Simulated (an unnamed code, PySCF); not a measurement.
Molecule: C3H7O (charge 0, doublet). It need not be the lowest isomer of its formula. 
Structure (B3LYP-D3(BJ)/def2-TZVP (unnamed code) minimum search):
```xyz
11

O      0.0206     1.3795    -0.0110
C     -0.0113     0.0189     0.2243
H      0.9198     1.7043     0.1107
C     -1.3468    -0.5681    -0.0515
C      1.2399    -0.7403    -0.0497
H     -1.5580    -0.6164    -1.1324
H      1.4614    -0.7956    -1.1292
H     -2.1355     0.0331     0.4041
H      2.1067    -0.2784     0.4343
H     -1.4108    -1.5833     0.3416
H      1.1619    -1.7630     0.3204
```
Charge 0, spin multiplicity 2.

Quantity: atomisation energy (electronic, to ground-state atoms), in kJ/mol. Valence correlation only, unless marked. UHF or UKS for open shells. Spin-orbit coupling is left out. No relativistic terms. The coupled-cluster limit lacks core correlation, which all-electron functionals hold. CBS marks a two-point X^-3 extrapolation of the correlation energy; Hartree-Fock from the larger set. [CCSD(T)-MP2]/basis is that difference in the basis named.

| level | program | atomisation energy (kJ/mol) | minus last row |
|---|---|---|---|
| HF-D3(BJ)/def2-TZVPD | PySCF + dftd3 | 3253.4 | -966.3 |
| SVWN5/def2-TZVPD | unnamed code | 4837.0 | 617.3 |
| PBE-D4/def2-TZVPD | unnamed code + dftd4 | 4315.9 | 96.2 |
| revPBE-D4/def2-TZVPD | unnamed code + dftd4 | 4214.4 | -5.3 |
| r2SCAN/def2-TZVPD | unnamed code | 4235.1 | 15.4 |
| B3LYP-D3(BJ)/def2-TZVPD | unnamed code + dftd3 | 4225.3 | 5.6 |
| MP2/STO-3G | unnamed code | 4116.6 | -103.1 |
| SCS-MP2/6-31G* | unnamed code | 3839.7 | -380.0 |
| CCSD(T)/STO-3G | unnamed code | 4197.5 | -22.2 |
| RI-MP2/CBS(cc-pVTZ,cc-pVQZ)+[CCSD(T)-MP2]/cc-pVDZ | unnamed code | 4219.7 | 0.0 |
